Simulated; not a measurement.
## Nudged elastic band run: BClFH3

The input (input.yaml):

```yaml
crystal:
  periodic: [false, false, false]
  atoms:
    - { symbol: B, position_ang: [-0.001392, 0.168396, 0.123653] }
    - { symbol: Cl, position_ang: [-0.014675, 0.668263, 1.834879] }
    - { symbol: H, position_ang: [1.038936, 0.182549, -0.429593] }
    - { symbol: H, position_ang: [-1.04257, 0.11291, -0.425369] }
    - { symbol: F, position_ang: [0.069669, -1.934533, 0.523745] }
    - { symbol: H, position_ang: [0.07033, -1.926787, 1.453384] }
basis:
  gaussian: { orbitals: "6-31G*" }
hamiltonian:
  xc: { name: BHLYP }
  dispersion: d4
neb:
  order_check: false
  images: 7
  f_tol: 0.05
  max_iterations: 60
  final_atoms:
    - { symbol: B, position_ang: [0.01114654, -0.21739659, -0.79633563] }
    - { symbol: Cl, position_ang: [0.03408232, -0.83201468, 3.67177492] }
    - { symbol: H, position_ang: [1.05028153, 0.0786543, -1.28262167] }
    - { symbol: H, position_ang: [-1.04963989, 0.01523437, -1.27010716] }
    - { symbol: F, position_ang: [0.03744241, -0.85715494, 0.36098246] }
    - { symbol: H, position_ang: [0.03698509, -0.91652445, 2.39700608] }
  initial_path:
    images:
      - { positions_ang: [[-0.001392, 0.168396, 0.123653], [-0.014675, 0.668263, 1.834879], [1.038936, 0.182549, -0.429593], [-1.04257, 0.11291, -0.425369], [0.069669, -1.934533, 0.523745], [0.07033, -1.926787, 1.453384]] }
      - { positions_ang: [[-0.00160608, 0.12807596, 0.09436152], [-0.01162304, 0.49515452, 1.93022564], [1.03627636, 0.1420982, -0.46926413], [-1.04009655, 0.08726565, -0.46618402], [0.07054258, -1.83477473, 0.51668497], [0.06680474, -1.74702159, 1.47487502]] }
      - { positions_ang: [[-0.00182016, 0.08775592, 0.06507003], [-0.00857108, 0.32204604, 2.02557229], [1.03361672, 0.10164739, -0.50893527], [-1.03762311, 0.06162129, -0.50699904], [0.07141615, -1.73501647, 0.50962494], [0.06327948, -1.56725618, 1.49636605]] }
      - { positions_ang: [[-0.00203423, 0.04743587, 0.03577855], [-0.00551913, 0.14893757, 2.12091893], [1.03095708, 0.06119659, -0.5486064], [-1.03514966, 0.03597694, -0.54781406], [0.07228973, -1.6352582, 0.50256491], [0.05975421, -1.38749077, 1.51785707]] }
      - { positions_ang: [[-0.00224831, 0.00711583, 0.00648706], [-0.00246717, -0.02417091, 2.21626558], [1.02829744, 0.02074579, -0.58827753], [-1.03267622, 0.01033259, -0.58862908], [0.0731633, -1.53549993, 0.49550488], [0.05622895, -1.20772536, 1.53934809]] }
      - { positions_ang: [[0.0011004, -0.04901227, -0.19421861], [0.0066702, -0.22613186, 2.58014291], [1.03379347, 0.03522292, -0.76186357], [-1.03691714, 0.01155803, -0.7589986], [0.06423308, -1.36591368, 0.46187428], [0.05141799, -1.13492514, 1.75376259]] }
      - { positions_ang: [[0.00444912, -0.10514038, -0.39492428], [0.01580757, -0.4280928, 2.94402025], [1.03928949, 0.04970004, -0.9354496], [-1.04115805, 0.01278348, -0.92936812], [0.05530285, -1.19632744, 0.42824367], [0.04660702, -1.06212491, 1.96817709]] }
      - { positions_ang: [[0.00779783, -0.16126848, -0.59562996], [0.02494494, -0.63005374, 3.30789758], [1.04478551, 0.06417717, -1.10903564], [-1.04539897, 0.01400892, -1.09973764], [0.04637263, -1.02674119, 0.39461307], [0.04179606, -0.98932468, 2.18259159]] }
      - { positions_ang: [[0.01114654, -0.21739659, -0.79633563], [0.03408232, -0.83201468, 3.67177492], [1.05028153, 0.0786543, -1.28262167], [-1.04963989, 0.01523437, -1.27010716], [0.03744241, -0.85715494, 0.36098246], [0.03698509, -0.91652445, 2.39700608]] }
```

Run as:

```bash
$ dft run input.yaml --threads 1 --pin off --max-ram 2048MiB --backend cpu --events-out ev --progress --plain --runs-dir out
```

Output, in part (warnings, iteration lines, the closing report on the highest movable image, with atoms numbered from 0):

```
NEB end point (image 0): max|allowed force component| = 8.213e-3 eV/Å (the criterion of neb.relax_end_points is 1.000e-2)
NEB end point (image 8): max|allowed force component| = 8.239e-3 eV/Å (the criterion of neb.relax_end_points is 1.000e-2)
NEB iter   1: max|band force component| = 5.062e0 eV/Å  barrier→ = 1.8992 eV  barrier← = 2.5332 eV  Δτ_max = 0.2000 Å  (216 SCF iters)
NEB iter   2: max|band force component| = 2.825e0 eV/Å  barrier→ = 1.1024 eV  barrier← = 1.7364 eV  Δτ_max = 0.1966 Å  (199 SCF iters)
NEB iter   3: max|band force component| = 2.877e0 eV/Å  barrier→ = 0.9395 eV  barrier← = 1.5735 eV  Δτ_max = 0.0993 Å  (203 SCF iters)
NEB iter   4: max|band force component| = 2.553e0 eV/Å  barrier→ = 0.9168 eV  barrier← = 1.5508 eV  Δτ_max = 0.1000 Å  (198 SCF iters)
NEB iter   5: max|band force component| = 2.171e0 eV/Å  barrier→ = 0.6419 eV  barrier← = 1.2759 eV  Δτ_max = 0.1015 Å  (188 SCF iters)
NEB iter   6: max|band force component| = 1.682e0 eV/Å  barrier→ = 0.6157 eV  barrier← = 1.2497 eV  Δτ_max = 0.1006 Å  (193 SCF iters)
NEB iter   7: max|band force component| = 1.517e0 eV/Å  barrier→ = 0.6294 eV  barrier← = 1.2634 eV  Δτ_max = 0.0985 Å  (187 SCF iters)
NEB iter   8: max|band force component| = 5.905e-1 eV/Å  barrier→ = 0.6232 eV  barrier← = 1.2572 eV  Δτ_max = 0.1060 Å  (189 SCF iters)
NEB iter   9: max|band force component| = 3.154e-1 eV/Å  barrier→ = 0.6050 eV  barrier← = 1.2390 eV  CI = image 2  Δτ_max = 0.1984 Å  (183 SCF iters)
NEB iter  10: max|band force component| = 2.990e0 eV/Å  barrier→ = 0.6016 eV  barrier← = 1.2356 eV  CI = image 2  Δτ_max = 0.0993 Å  (193 SCF iters)
NEB iter  11: max|band force component| = 1.912e-1 eV/Å  barrier→ = 0.5977 eV  barrier← = 1.2317 eV  CI = image 2  Δτ_max = 0.0625 Å  (190 SCF iters)
NEB iter  12: max|band force component| = 1.801e-1 eV/Å  barrier→ = 0.5969 eV  barrier← = 1.2309 eV  CI = image 2  Δτ_max = 0.0246 Å  (172 SCF iters)
NEB iter  13: max|band force component| = 1.236e-1 eV/Å  barrier→ = 0.5966 eV  barrier← = 1.2306 eV  CI = image 2  Δτ_max = 0.0029 Å  (163 SCF iters)
NEB iter  14: max|band force component| = 2.262e-2 eV/Å  barrier→ = 0.5966 eV  barrier← = 1.2306 eV  CI = image 2  Δτ_max = 0.0000 Å  (315 SCF iters)
Total energy: -15962.53280782 eV, -586.6122608940 hartree
Atom 0 at     0.011558    -0.221180     0.005304 Å, force    -0.002273    -0.004955    -0.005374 eV/Å
Atom 1 at     0.001075     0.206599     2.020653 Å, force    -0.000125    -0.002394    -0.000921 eV/Å
Atom 2 at     1.043309     0.141373    -0.429655 Å, force    -0.000129    -0.002320     0.003346 eV/Å
Atom 3 at    -1.043944     0.071699    -0.425195 Å, force     0.001356    -0.000899     0.002377 eV/Å
Atom 4 at     0.060832    -1.685821     0.408947 Å, force    -0.000001     0.010510     0.000070 eV/Å
Atom 5 at     0.047469    -1.241872     1.500645 Å, force     0.001173     0.000058     0.000502 eV/Å
Dipole moment:     0.005658    -0.172288     0.011567 e Å
```

The forces met the threshold. A vibrational analysis at the climbing image gives one clearly imaginary mode, 1197i cm⁻¹: a first-order saddle point. The orbitals stay closed-shell, which can raise the energy where a bond breaks towards radicals; this wasn't checked here.

Final band (atoms are numbered from 1 in the order of the input):

| image | path coordinate (Å) | energy (eV) | B1–Cl2 (Å) | F5–H6 (Å) | B1–F5 (Å) |
| --- | --- | --- | --- | --- | --- |
| 0 | 0.00 | 0.00 | 1.78 | 0.93 | 2.14 |
| 1 | 0.50 | 0.12 | 1.85 | 0.95 | 1.79 |
| 2 | 1.00 | 0.60 | 2.06 | 1.18 | 1.52 |
| 3 | 1.53 | -0.25 | 2.48 | 1.73 | 1.36 |
| 4 | 2.07 | -0.57 | 2.95 | 2.20 | 1.33 |
| 5 | 2.60 | -0.61 | 3.42 | 2.25 | 1.32 |
| 6 | 3.14 | -0.62 | 3.84 | 2.10 | 1.32 |
| 7 | 3.67 | -0.63 | 4.22 | 2.04 | 1.32 |
| 8 | 4.21 | -0.63 | 4.51 | 2.04 | 1.32 |

The run took 2.7 min on 1 thread of Arm Neoverse V1, with other jobs on the host, peak memory 0.1 GiB.
